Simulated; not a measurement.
**How far each method lies from RCCSDT(Q) for H2Si–C, triplet**

Geometry: that of the H2Si–C, singlet, kept fixed.

```xyz
4

Si    0.0000    0.0000    0.4697
C     0.0000    0.0000   -1.3049
H     0.0000    1.2713    1.2312
H     0.0000   -1.2713    1.2312
```

Basis cc-pVDZ. Only valence electrons are correlated (noble-gas cores frozen), which leaves 10 electrons in 36 orbitals. R marks a restricted (for open shells ROHF) determinant, U an unrestricted one. Active spaces: valence = (10e, 10o) chosen from the atoms' valence shells.

Full CI isn't at hand for all of this; RCCSDT(Q) serves as the reference, and is uncertain by the last step of the cluster series or more. The frozen core follows each run's orbitals, which can shift R against U totals by a few meV.

Unrestricted rows (U) aren't spin-pure: their determinants' ⟨S²⟩ exceeds S(S+1) by up to 0.64, so they mix in states of higher spin. HF rows: RHF is the determinant under the cluster runs, UHF is the lowest solution found. Coupled cluster chose its determinant by a search with trial CCSD, here up to 0.09 eV above the lowest Hartree–Fock solution of its kind, and MP2 stands on that determinant too.

* UHF ⟨S²⟩: 2.640
* T1 diagnostic (RCCSD): 0.0509
* largest doubles amplitude (RCCSD): 0.167
* T1 diagnostic (UCCSD): 0.0625

```json
{"level": "RHF", "E − E(RCCSDT(Q)) (meV)": "6459", "share of correlation (%)": "0.00", "wall time": "–"}
{"level": "UHF", "E − E(RCCSDT(Q)) (meV)": "5578", "share of correlation (%)": "13.64", "wall time": "–"}
{"level": "RMP2", "E − E(RCCSDT(Q)) (meV)": "1423", "share of correlation (%)": "77.97", "wall time": "–"}
{"level": "UMP2", "E − E(RCCSDT(Q)) (meV)": "1517", "share of correlation (%)": "76.51", "wall time": "–"}
{"level": "RCCSD", "E − E(RCCSDT(Q)) (meV)": "325", "share of correlation (%)": "94.96", "wall time": "–"}
{"level": "UCCSD", "E − E(RCCSDT(Q)) (meV)": "305", "share of correlation (%)": "95.27", "wall time": "–"}
{"level": "RCCSD(T)", "E − E(RCCSDT(Q)) (meV)": "74", "share of correlation (%)": "98.86", "wall time": "5.5 s"}
{"level": "UCCSD(T)", "E − E(RCCSDT(Q)) (meV)": "102", "share of correlation (%)": "98.41", "wall time": "7.5 s"}
{"level": "BCCD(T)", "E − E(RCCSDT(Q)) (meV)": "78", "share of correlation (%)": "98.79", "wall time": "6 s"}
{"level": "RCCSDT", "E − E(RCCSDT(Q)) (meV)": "22", "share of correlation (%)": "99.67", "wall time": "–"}
{"level": "UCCSDT", "E − E(RCCSDT(Q)) (meV)": "18", "share of correlation (%)": "99.72", "wall time": "–"}
{"level": "UCCSDT(Q)", "E − E(RCCSDT(Q)) (meV)": "-2", "share of correlation (%)": "100.03", "wall time": "25 s"}
{"level": "CASSCF (valence space)", "E − E(RCCSDT(Q)) (meV)": "3647", "share of correlation (%)": "43.54", "wall time": "–"}
{"level": "NEVPT2 (valence space)", "E − E(RCCSDT(Q)) (meV)": "926", "share of correlation (%)": "85.66", "wall time": "7 s"}
{"level": "MRCISD (valence space)", "E − E(RCCSDT(Q)) (meV)": "255", "share of correlation (%)": "96.05", "wall time": "–"}
{"level": "MRCISD+Q (valence space)", "E − E(RCCSDT(Q)) (meV)": "42", "share of correlation (%)": "99.35", "wall time": "9.5 s"}
```

The correlation energy at RCCSDT(Q), counted from RHF, is -6.459 eV. That run took 25 s on 1 thread of Arm Neoverse V1, shared host.

Run but not shown, since their state, orbitals or frozen core can't be matched to the reference's or they repeat it: CISD.

Times hold each run's SCF and search for its determinant on a shared host, so for small cases they say little of a method's own cost; they ran on 1 thread of Arm Neoverse V1.

Natural occupations of CASSCF (valence space) about the gap: 1.981 1.971 1.970 1.818 1.002 0.998 0.183 0.040 0.020 0.017; effectively unpaired electrons, Σ n²(2−n)², 2.24.
